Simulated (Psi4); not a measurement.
# B2PLYP/aug-cc-pVTZ (density fitting for correlation) run of H2S (hydrogen sulfide)

Aim: the energy change on altering one bond length of H2S (hydrogen sulfide) at B2PLYP/aug-cc-pVTZ (density fitting for correlation), from 2 runs. Input form: an ASE script.

The results are computed with Psi4 1.11.

1 further run of the same task is left out (set aside as unsound or not needed).

### 1 The system as given

H2S has 3 atoms, charge 0, and is taken as a singlet. As SMILES, `S`. The coordinates come from a PBE0-D4/def2-TZVP relaxation.

Bond lengths: S1–H2 1.341 Å, S1–H3 1.341 Å. Angles: H2–S1–H3 92.3°.

### 2 The energy at B2PLYP/aug-cc-pVTZ (density fitting for correlation)

Contents of h2s.xyz:

```xyz
3
H2S
S      0.495500    -0.280600     0.243900
H      0.097900     0.997700     0.162400
H     -0.593400    -0.717100    -0.406300
```

Contents of h2s_ase.py:

```python
import numpy as np
from ase.calculators.psi4 import Psi4
from ase.io import read

atoms = read('h2s.xyz')
calc = Psi4(atoms=atoms, method='b2plyp', basis='aug-cc-pVTZ', memory='1600MB', num_threads=1, charge=0, multiplicity=1, label='calc')
calc.psi4.set_options({'puream': True, 'e_convergence': 1e-09, 'd_convergence': 1e-08, 'scf_type': 'pk', 'dft_radial_points': 99, 'dft_spherical_points': 590, 'num_frozen_docc': 5})
atoms.calc = calc

print(f'energy: {atoms.get_potential_energy():.6f} eV')
```

On the command line:

```sh
$ python h2s_ase.py
```

calc.dat:

```text
[...]
  Running in c1 symmetry.
[...]
  Nuclear repulsion =   12.899079478906824
[...]
  Multiplicity = 1
[...]
  Nalpha       = 9
  Nbeta        = 9
[...]
    Number of basis functions: 96
[...]
   @RKS iter   1:  -399.18049085552911   -2.03210e-01   2.85356e-03 ADIIS/DIIS
[...]
   @RKS iter   9:  -399.21765658961624   -1.87583e-12   9.67574e-10 DIIS
[...]
    Orbital Energies [Eh]
    ---------------------
    Doubly Occupied:
       1A    -90.183469     2A     -8.373767     3A     -6.220757
       4A     -6.218577     5A     -6.214589     6A     -0.845806
       7A     -0.507339     8A     -0.426518     9A     -0.317507
[...]
  @RKS Final Energy:  -399.21765658961624
   => Energetics <=
    Nuclear Repulsion Energy =             12.8990794789068239
    One-Electron Energy =                -576.6377399999598765
    Two-Electron Energy =                 177.1054832687061378
    DFT Exchange-Correlation Energy =     -12.5844793372693182
    Empirical Dispersion Energy =           0.0000000000000000
    VV10 Nonlocal Energy =                  0.0000000000000000
    Total Energy =                       -399.2176565896161833
[...]
 Multipole Moments:
 ------------------------------------------------------------------------------------
     Multipole            Electronic (a.u.)      Nuclear  (a.u.)        Total (a.u.)
 ------------------------------------------------------------------------------------
 L = 1.  Multiply by 2.5417464519 to convert [e a0] to [Debye]
 Dipole X            :          0.9844855           -1.3097405           -0.3252550
 Dipole Y            :         -0.5574959            0.7417017            0.1842058
 Dipole Z            :          0.4845950           -0.6446936           -0.1600986
 Magnitude           :                                                    0.4066376
[...]
```

Standard output:

```text
energy: -10865.016271 eV
```

It took 8.1 s on 1 thread of Intel Xeon 6975P-C (Granite Rapids), shared host; peak memory 1.1 GiB.

### 3 The distorted shape at the same level

Contents of h2s.xyz:

```xyz
3
H2S
S      0.822132    -0.149665     0.438938
H      0.424532     1.128635     0.357438
H     -0.593400    -0.717100    -0.406300
```

Contents of run_ase.py:

```python
import numpy as np
from ase.calculators.psi4 import Psi4
from ase.io import read

mol = read('h2s.xyz')
calc = Psi4(atoms=mol, method='b2plyp', basis='aug-cc-pVTZ', memory='1600MB', num_threads=1, charge=0, multiplicity=1, label='psi4-calc')
calc.psi4.set_options({'puream': True, 'e_convergence': 1e-09, 'd_convergence': 1e-08, 'scf_type': 'pk', 'dft_radial_points': 99, 'dft_spherical_points': 590, 'num_frozen_docc': 5})
mol.calc = calc

print(f'energy: {mol.get_potential_energy():.6f} eV')
```

On the command line:

```sh
$ python run_ase.py
```

psi4-calc.dat:

```text
[...]
  Running in c1 symmetry.
[...]
  Nuclear repulsion =   11.404936181767495
[...]
  Multiplicity = 1
[...]
  Nalpha       = 9
  Nbeta        = 9
[...]
    Number of basis functions: 96
[...]
   @RKS iter   1:  -399.11980131152768   -3.00738e-01   3.05984e-03 DIIS/ADIIS
[...]
   @RKS iter   9:  -399.17235784102172   -6.44604e-11   7.89419e-09 DIIS
[...]
    Orbital Energies [Eh]
    ---------------------
    Doubly Occupied:
       1A    -90.204316     2A     -8.389059     3A     -6.236220
       4A     -6.234118     5A     -6.229404     6A     -0.818830
       7A     -0.472370     8A     -0.404796     9A     -0.317000
[...]
  @RKS Final Energy:  -399.17235784102172
   => Energetics <=
    Nuclear Repulsion Energy =             11.4049361817674946
    One-Electron Energy =                -573.5952506018506938
    Two-Electron Energy =                 175.5562529821339410
    DFT Exchange-Correlation Energy =     -12.5382964030725290
    Empirical Dispersion Energy =           0.0000000000000000
    VV10 Nonlocal Energy =                  0.0000000000000000
    Total Energy =                       -399.1723578410217215
[...]
 Multipole Moments:
 ------------------------------------------------------------------------------------
     Multipole            Electronic (a.u.)      Nuclear  (a.u.)        Total (a.u.)
 ------------------------------------------------------------------------------------
 L = 1.  Multiply by 2.5417464519 to convert [e a0] to [Debye]
 Dipole X            :          1.2904915           -1.5975327           -0.3070412
 Dipole Y            :         -0.4310695            0.6263361            0.1952666
 Dipole Z            :          0.6677244           -0.8165397           -0.1488153
 Magnitude           :                                                    0.3931277
[...]
```

The script printed:

```text
energy: -10863.851876 eV
```

Wall time 10 s (1 thread of Intel Xeon 6975P-C (Granite Rapids), shared host); peak memory 1.1 GiB.

### 4 What came out

Level: B2PLYP/aug-cc-pVTZ (density fitting for correlation), 5 core orbitals frozen.

| quantity | value |
| --- | --- |
| first shape: total energy | -399.28199 Eh |
| first shape: HOMO energy (SCF part's orbitals) | -8.64 eV |
| first shape: LUMO energy (SCF part's orbitals) | 0.09 eV |
| first shape: HOMO–LUMO gap (SCF part's orbitals) | 8.73 eV |
| distorted shape: total energy | -399.23920 Eh |
| distorted shape: HOMO energy (SCF part's orbitals) | -8.63 eV |
| distorted shape: LUMO energy (SCF part's orbitals) | -0.77 eV |
| distorted shape: HOMO–LUMO gap (SCF part's orbitals) | 7.85 eV |
| energy change with the S1–H3 bond stretched from 1.341 to 1.744 Å | 1.164 eV |

**Reading.** With the S1–H3 bond stretched from 1.341 to 1.744 Å the energy rises by 1.16 eV (112 kJ/mol). The first shape isn't relaxed at this level, so the change isn't measured from a minimum.
